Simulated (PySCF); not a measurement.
**NOF (nitrosyl fluoride) at wB97X-V/ccECP-cc-pVDZ (core potential, nlc grid 1)**

What is the vertical singlet–triplet gap of NOF (nitrosyl fluoride) at wB97X-V/ccECP-cc-pVDZ (core potential, nlc grid 1)? The job is set up through a Python script.

The results are computed with PySCF 2.14.0.

6 further runs of the same task are left out: 6 that didn't finish.

**1. Starting point**

NOF: 3 atoms, total charge 0, spin state singlet. As SMILES, `O=NF`. The shape is that of a PBE0-D4/def2-TZVP optimisation.

Bond lengths: O1–N2 1.127 Å, N2–F3 1.483 Å. Angles: O1–N2–F3 110.4°.

**2. A single-point energy at wB97X-V/ccECP-cc-pVDZ (core potential, nlc grid 1)**

File run.py:

```python
from pyscf import gto, dft

molecule = gto.M(
    atom='''
O      0.868350     0.242970     0.504740
N      0.148930    -0.482540     0.029910
F     -1.017290     0.239580    -0.534650
''',
    verbose=3,
    ecp='ccecp',
    basis='ccecp-cc-pvdz',
    charge=0,
    max_memory=1860,
)

myscf = dft.RKS(molecule)
myscf.xc = 'wb97x-v'
myscf.conv_tol = 1e-10
myscf.grids.level = 4
myscf.nlcgrids.level = 1
myscf.kernel()
if not myscf.converged:
    myscf = myscf.newton().run(myscf.mo_coeff, myscf.mo_occ)

e_tot = myscf.e_tot
print('E = %.10f Eh' % e_tot)
```

On the command line:

```bash
$ OMP_NUM_THREADS=1 python run.py
```

Standard output:

```text
converged SCF energy = -50.1330534136334
E = -50.1330534136 Eh
```

It took 20 s on 1 thread of Arm Neoverse V1, shared host; peak memory 0.23 GiB.

**3. The triplet at the same level**

File run.py:

```python
from pyscf import gto, dft

system = gto.Mole()
system.atom = '''
O      0.868350     0.242970     0.504740
N      0.148930    -0.482540     0.029910
F     -1.017290     0.239580    -0.534650
'''
system.spin = 2
system.max_memory = 1860
system.ecp = 'ccecp'
system.basis = 'ccecp-cc-pvdz'
system.verbose = 3
system.build()

calc0 = dft.UKS(system, xc='wb97x-v')
calc0.nlcgrids.level = 1
calc0.conv_tol = 1e-10
calc0.grids.level = 4
calc0.kernel()
if not calc0.converged:
    calc0 = calc0.newton().run(calc0.mo_coeff, calc0.mo_occ)

e_tot = calc0.e_tot
print(f'total energy: {e_tot:.8f} hartree')
```

On the command line:

```bash
$ OMP_NUM_THREADS=1 python run.py
```

Standard output:

```text
WARN: HOMO -0.111823633812654 >= LUMO -0.353114797694426

converged SCF energy = -50.0279771500536  <S^2> = 2.0137604  2S+1 = 3.0091596
total energy: -50.02797715 hartree
```

Wall time 29 s (1 thread of Arm Neoverse V1, shared host); peak memory 0.23 GiB.

**4. Results**

Level: wB97X-V/ccECP-cc-pVDZ (core potential, nlc grid 1).

| quantity | value |
| --- | --- |
| singlet: total energy | -50.13305 Eh |
| singlet: dipole moment | 1.29 D |
| singlet: HOMO energy | -12.29 eV |
| singlet: LUMO energy | -0.85 eV |
| singlet: HOMO–LUMO gap | 11.44 eV |
| triplet: total energy | -50.02798 Eh |
| triplet: dipole moment | 0.51 D |
| triplet: HOMO energy (highest over α and β) | -9.42 eV |
| triplet: LUMO energy (lowest over α and β) | -3.68 eV |
| triplet: ⟨S²⟩ | 2.014 |
| vertical energy of the triplet above the singlet | 2.859 eV |

At this shape the triplet lies 2.86 eV (66 kcal/mol) above the singlet. Mulliken charges (triplet) run from -0.16 on F3 to +0.12 on N2.
